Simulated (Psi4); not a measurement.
# UBCCD/def2-SVP (Cholesky decomposition) run of SiH3 (silyl radical)

What is the vertical electron affinity of SiH3 (silyl radical) at UBCCD/def2-SVP (Cholesky decomposition)? 

The calculation is run with Psi4 1.11.

6 further runs of the same task are left out: 4 that didn't finish, 2 set aside as unsound or not needed.

**1. The system as given**

SiH3 has 4 atoms, charge 0, and is taken as a doublet. As SMILES, `[SiH3]`. The shape is that of a GFN2-xTB optimisation.

Bond lengths: Si1–H2 1.449 Å, Si1–H3 1.449 Å, Si1–H4 1.448 Å. Angles: H2–Si1–H3 115.4°, H2–Si1–H4 115.4°, H3–Si1–H4 115.3°.

**2. The energy at UBCCD/def2-SVP (Cholesky decomposition)**

input.inp reads:

```
memory 1600 mb

molecule {
  0 2
  Si
  H 1 R2
  H 1 R3 2 A3
  H 1 R4 3 A4 2 D4

  R2 = 1.44856
  R3 = 1.448505
  A3 = 115.41497
  R4 = 1.448248
  A4 = 115.32937
  D4 = -138.56431
  units angstrom
}

set {
  basis       def2-SVP
  reference   uhf
  scf_type    cd
  freeze_core true
}

result, w = energy('bccd', return_wfn=True)
```

Run with:

```
$ psi4 -i input.inp -o input.out -n 1
```

input.out:

```text
Psi4 1.11 release

   => Loading Basis Set <=

    Name: DEF2-SVP
    Role: ORBITAL
    Keyword: BASIS

         ---------------------------------------------------------
                                   SCF
                              UHF Reference
                        1 Threads,   1525 MiB Core
         ---------------------------------------------------------

  ==> Geometry <==

    Molecular point group: c1
    Full point group: C1

    Geometry (in Angstrom), charge = 0, multiplicity = 2:

       Center              X                  Y                   Z               Mass
    ------------   -----------------  -----------------  -----------------  -----------------
         SI          -0.028162844415    -0.010647649310    -0.006710671131    27.976926534650
         H           -0.028162844415    -0.010647649310     1.441849328869     1.007825032230
         H           -0.028162844415     1.297675659934    -0.628367210961     1.007825032230
         H            0.838117968253    -0.991452396802    -0.627195860645     1.007825032230

  Running in c1 symmetry.

  Rotational constants: A =      5.12191  B =      5.11559  C =      2.79067 [cm^-1]
  Rotational constants: A = 153551.10069  B = 153361.39160  C =  83662.17825 [MHz]
  Nuclear repulsion =   15.992866709960412

  Charge       = 0
  Multiplicity = 2
  Electrons    = 17
  Nalpha       = 9
  Nbeta        = 8

  ==> Algorithm <==

  SCF Algorithm Type is CD.
  DIIS enabled.
  MOM disabled.
  Fractional occupation disabled.
  Guess Type is SAD.
  Energy threshold   = 1.00e-08
  Density threshold  = 1.00e-08
  Integral threshold = 1.00e-12

  ==> Primary Basis <==

  Basis Set: DEF2-SVP
    Blend: DEF2-SVP
    Number of shells: 17
    Number of basis functions: 33
    Number of Cartesian functions: 34
    Spherical Harmonics?: true
    Max angular momentum: 2

  ==> Integral Setup <==

  ==> CDJK: Cholesky-decomposed J/K Matrices <==

    J tasked:                     Yes
    K tasked:                     Yes
    wK tasked:                     No
    Integrals threads:              1
    Memory [MiB]:                1144
    Algorithm:                   Core
    Integral Cache:              NONE
    Schwarz Cutoff:             1E-12
    Cholesky tolerance:      1.00E-04
    No. Cholesky vectors:         149

  Minimum eigenvalue in the overlap matrix is 2.3484990529E-02.
  Reciprocal condition number of the overlap matrix is 6.0917021877E-03.
    Using symmetric orthogonalization.

  ==> Pre-Iterations <==

  SCF Guess: Superposition of Atomic Densities via on-the-fly atomic UHF (no occupation information).

   -------------------------
    Irrep   Nso     Nmo
   -------------------------
     A         33      33
   -------------------------
    Total      33      33
   -------------------------

  ==> Iterations <==

                        Total Energy        Delta E     RMS |[F,P]|

   @UHF iter SAD:  -290.04071061057562   -2.90041e+02   0.00000e+00
   @UHF iter   1:  -290.51299817198668   -4.72288e-01   3.18958e-03 DIIS/ADIIS
   @UHF iter   2:  -290.52812330656701   -1.51251e-02   1.10452e-03 DIIS/ADIIS
   @UHF iter   3:  -290.53068361806510   -2.56031e-03   2.98478e-04 DIIS/ADIIS
   @UHF iter   4:  -290.53093405510612   -2.50437e-04   1.06041e-04 DIIS/ADIIS
   @UHF iter   5:  -290.53097147995152   -3.74248e-05   2.88964e-05 DIIS
   @UHF iter   6:  -290.53097404419736   -2.56425e-06   7.63240e-06 DIIS
   @UHF iter   7:  -290.53097417419951   -1.30002e-07   1.93579e-06 DIIS
   @UHF iter   8:  -290.53097418336893   -9.16941e-09   7.23468e-07 DIIS
   @UHF iter   9:  -290.53097418500289   -1.63396e-09   2.75046e-07 DIIS
   @UHF iter  10:  -290.53097418525624   -2.53351e-10   3.93951e-08 DIIS
   @UHF iter  11:  -290.53097418525920   -2.95586e-12   5.20815e-09 DIIS
  Energy and wave function converged.

  ==> Post-Iterations <==

   @Spin Contamination Metric:   6.377119604E-03
   @S^2 Expected:                7.500000000E-01
   @S^2 Observed:                7.563771196E-01
   @S   Expected:                5.000000000E-01
   @S   Observed:                5.000000000E-01

    Orbital Energies [Eh]
    ---------------------

    Alpha Occupied:

       1A    -68.753693     2A     -6.131112     3A     -4.248189
       4A     -4.238045     5A     -4.238040     6A     -0.736174
       7A     -0.502231     8A     -0.502156     9A     -0.316337

    Alpha Virtual:

      10A      0.181058    11A      0.181130    12A      0.182537
      13A      0.271739    14A      0.449575    15A      0.449613
      16A      0.534196    17A      0.602235    18A      0.602277
[... 4 lines of this table left out ...]
      31A      2.267924    32A      2.530312    33A      2.530615

    Beta Occupied:

       1A    -68.747830     2A     -6.122776     3A     -4.233911
       4A     -4.233908     5A     -4.225229     6A     -0.690008
       7A     -0.498635     8A     -0.498567

    Beta Virtual:

       9A      0.062738    10A      0.203074    11A      0.203210
      12A      0.213883    13A      0.294875    14A      0.453238
      15A      0.453248    16A      0.616177    17A      0.653351
[... 4 lines of this table left out ...]
      30A      2.018763    31A      2.269339    32A      2.534643
      33A      2.534939

    Final Occupation by Irrep:
              A
    DOCC [     8 ]
    SOCC [     1 ]
    NA   [     9 ]
    NB   [     8 ]

  @UHF Final Energy:  -290.53097418525920

   => Energetics <=

    Nuclear Repulsion Energy =             15.9928667099604116
    One-Electron Energy =                -434.1308393050259724
    Two-Electron Energy =                 127.6069984098063088
    Total Energy =                       -290.5309741852592538

[... 23 lines left out ...]
 Dipole Y            :         -0.2493543            0.2768610            0.0275067
[... 21 lines left out ...]
 OEINTS: Overlap, kinetic, potential, dipole, and quadrupole integrals
[... 111 lines left out ...]
	Nuclear Rep. energy          =     15.99286670996041
[... 1 line left out ...]
	One-electron energy          =    -17.21516825347062
[... 1 line left out ...]
	Two-electron (BB) energy     =      0.78211405940152
[... 1 line left out ...]
	Two-electron energy          =      6.73564925675446
[... 21 lines left out ...]
    R_Convergence   =     1.0e-07
[... 29 lines left out ...]
    Iterations converged.
[... 65 lines left out ...]
    Same-spin MP2 correlation energy          =   -0.011738307642775
[... 1 line left out ...]
    MP2 correlation energy                    =   -0.094152142760210
[... 2 lines left out ...]
    Opposite-spin CCSD correlation energy     =   -0.106188252400648
[... 1 line left out ...]
    Singles CCSD correlation energy           =   -0.000000000000000
[... 1 line left out ...]
      * CCSD total energy                     = -290.650617775596345
[... 83 lines left out ...]
	Frozen core energy     =   -296.04416950970864
[... 26 lines left out ...]
	SCF energy                   =   -290.53097418525920
[... 1 line left out ...]
	Two-electron (AA) energy     =      1.66421717713159
[... 1 line left out ...]
	Two-electron (AB) energy     =      4.30922970709018
[... 1 line left out ...]
	Reference energy             =   -290.52975782161900
[... 21 lines left out ...]
    E_Convergence   =     1.0e-06
[... 95 lines left out ...]
    Opposite-spin MP2 correlation energy      =   -0.083638680364360
[... 1 line left out ...]
    Singles MP2 correlation energy            =   -0.000742758519265
[... 1 line left out ...]
      * MP2 total energy                      = -290.626384365192280
[... 2 lines left out ...]
    Same-spin CCSD correlation energy         =   -0.013834569905529
[... 1 line left out ...]
    CCSD correlation energy                   =   -0.120799113393538
[... 3 lines left out ...]
Brueckner convergence check: False
[... 106 lines left out ...]
	Nuclear Rep. energy          =     15.99286670996041
[... 1 line left out ...]
	One-electron energy          =    -17.23651817618157
[... 1 line left out ...]
	Two-electron (BB) energy     =      0.78726854253384
[... 1 line left out ...]
	Two-electron energy          =      6.75806583842627
[... 21 lines left out ...]
    R_Convergence   =     1.0e-07
[... 31 lines left out ...]
    Iterations converged.
[... 65 lines left out ...]
    Same-spin MP2 correlation energy          =   -0.012242871410818
[... 1 line left out ...]
    MP2 correlation energy                    =   -0.096622449372863
[... 2 lines left out ...]
    Opposite-spin CCSD correlation energy     =   -0.106975519495002
[... 1 line left out ...]
    Singles CCSD correlation energy           =    0.000003500368470
[... 1 line left out ...]
      * CCSD total energy                     = -290.650561386920003
[... 83 lines left out ...]
	Frozen core energy     =   -296.04416950970864
[... 1 line left out ...]
	Size of irrep 0 of <AB|CD> integrals:      0.076 (MW) /      0.609 (MB)
	Total:                                     0.076 (MW) /      0.609 (MB)

	Size of irrep 0 of <ab|cd> integrals:      0.090 (MW) /      0.720 (MB)
	Total:                                     0.090 (MW) /      0.720 (MB)

	Size of irrep 0 of <Ab|Cd> integrals:      0.360 (MW) /      2.880 (MB)
	Total:                                     0.360 (MW) /      2.880 (MB)

	Size of irrep 0 of <IA|BC> integrals:      0.055 (MW) /      0.442 (MB)
	Total:                                     0.055 (MW) /      0.442 (MB)

	Size of irrep 0 of <ia|bc> integrals:      0.047 (MW) /      0.375 (MB)
	Total:                                     0.047 (MW) /      0.375 (MB)

	Size of irrep 0 of <Ia|Bc> integrals:      0.060 (MW) /      0.480 (MB)
	Total:                                     0.060 (MW) /      0.480 (MB)

	Size of irrep 0 of <iA|bC> integrals:      0.043 (MW) /      0.346 (MB)
	Total:                                     0.043 (MW) /      0.346 (MB)

	Size of irrep 0 of tIjAb amplitudes:       0.007 (MW) /      0.058 (MB)
	Total:                                     0.007 (MW) /      0.058 (MB)

	Nuclear Rep. energy          =     15.99286670996041
	SCF energy                   =   -290.65055693501256
	One-electron energy          =    -17.23696661144291
	Two-electron (AA) energy     =      1.66336837199690
	Two-electron (BB) energy     =      0.78734167297063
	Two-electron (AB) energy     =      4.30781132819702
	Two-electron energy          =      6.75852137316455
	Reference energy             =   -290.52974803802658

	total time  =          0 seconds =       0.00 minutes
            **************************
            *                        *
            *        CCENERGY        *
            *                        *
            **************************

    Nuclear Rep. energy (wfn)     =   15.992866709960412
    SCF energy          (wfn)     = -290.650561386920003
    Reference energy    (file100) = -290.529748038026582

    Input parameters:
    -----------------
    Wave function   =     BCCD
    Reference wfn   =     UHF
    Brueckner       =     Yes
    Brueckner conv. =     5.0e-05
    Memory (Mbytes) =     1600.0
    Maxiter         =     50
    R_Convergence   =     1.0e-07
    E_Convergence   =     1.0e-06
    Restart         =     Yes
    DIIS            =     Yes
    AO Basis        =     NONE
    ABCD            =     NEW
    Cache Level     =     2
    Cache Type      =     LRU
    Print Level     =     1
    Num. of threads =     1
    # Amps to Print =     10
    Print MP2 Amps? =     No
    Analyze T2 Amps =     No
    Print Pair Ener =     No
    Local CC        =     No
    SCS-MP2         =     False
    SCSN-MP2        =     False
    SCS-CCSD        =     False

    Using old T1 amplitudes.
    Using old T2 amplitudes.
MP2 correlation energy -0.0966337457147151
                Solving CC Amplitude Equations
                ------------------------------
  Iter             Energy              RMS        T1Diag      D1Diag    New D1Diag    D2Diag
  ----     ---------------------    ---------   ----------  ----------  ----------   --------
     0        -0.120806362781432    0.000e+00    0.000119    0.000000    0.000000    0.000000
     1        -0.120813621164654    1.362e-03    0.000126    0.000000    0.000000    0.000000
     2        -0.120812855152559    3.279e-04    0.000043    0.000000    0.000000    0.000000
[... 6 lines of this table left out ...]
     9        -0.120812528694174    5.464e-08    0.000016    0.000000    0.000000    0.000000

    Iterations converged.

    Largest TIA Amplitudes:
              3   6        -0.0000149607
              0   3        -0.0000105273
              2   5        -0.0000103632
              1   4        -0.0000103560
              0   2        -0.0000097808
              2  14        -0.0000075717
              1  13        -0.0000074810
              2  10        -0.0000059451
              2   0         0.0000059223
              1  11        -0.0000058940

    Largest Tia Amplitudes:
              0   3        -0.0000128715
              2   6         0.0000109001
              1   5        -0.0000108982
              0   4        -0.0000085049
              2  15        -0.0000073941
              1  14        -0.0000073920
              2   1         0.0000054702
              1   2         0.0000054479
              0  10        -0.0000052608
              0  13        -0.0000047056

    Largest TIJAB Amplitudes:
      3   2   8   2         0.0240875393
      3   1   7   2         0.0196967493
      2   1   1   0        -0.0157019335
      3   1   2   1         0.0149045201
      3   2   2   0         0.0148877178
      3   0   6   3        -0.0148643315
      3   2   6   5        -0.0138010620
      3   1   6   4        -0.0137979867
      3   1   7   0         0.0131936013
      3   1   9   7        -0.0130891832

    Largest Tijab Amplitudes:
      2   1   2   1        -0.0140608801
      2   1   8   1         0.0089069659
      2   1   9   2        -0.0088986755
      2   0   6   3         0.0080818404
      1   0   5   3        -0.0080351015
      2   0   9   0         0.0075987155
      1   0   8   0         0.0075973733
      2   1   5   1        -0.0075888916
      2   1   6   2        -0.0075853987
      2   1   6   5         0.0061435102

    Largest TIjAb Amplitudes:
      3   0   2   0        -0.0390896054
      2   2   2   3        -0.0330812508
      1   1   1   2        -0.0319142974
      2   2   0   1        -0.0296612546
      2   2   5   6         0.0295542469
      1   1   4   5        -0.0295492524
      1   1   2   3        -0.0286466414
      1   1   0   1        -0.0212226755
      0   0   2   3        -0.0210618336
      1   1   7   8         0.0206299518

    SCF energy       (wfn)                    = -290.650561386920003
    Reference energy (file100)                = -290.529748038026582

    Opposite-spin MP2 correlation energy      =   -0.083658586716553
    Same-spin MP2 correlation energy          =   -0.012245228282551
    Singles MP2 correlation energy            =   -0.000729930715610
    MP2 correlation energy                    =   -0.096633745714715
      * MP2 total energy                      = -290.626381783741294

    Opposite-spin CCSD correlation energy     =   -0.106976995452481
    Same-spin CCSD correlation energy         =   -0.013835239119933
    Singles CCSD correlation energy           =   -0.000000294121761
    CCSD correlation energy                   =   -0.120812528694174
      * CCSD total energy                     = -290.650560566720742

    Brueckner orbitals converged.  Maximum T1 =  0.000014960728
Brueckner convergence check: True

    Psi4 run time: 0:00:11.58
```

It took 13 s on 1 thread of Intel Xeon Platinum 8259CL at 2.50GHz (Skylake/Cascade Lake), shared host; peak memory 0.2 GiB.

(Continued in part 2 of 2.)
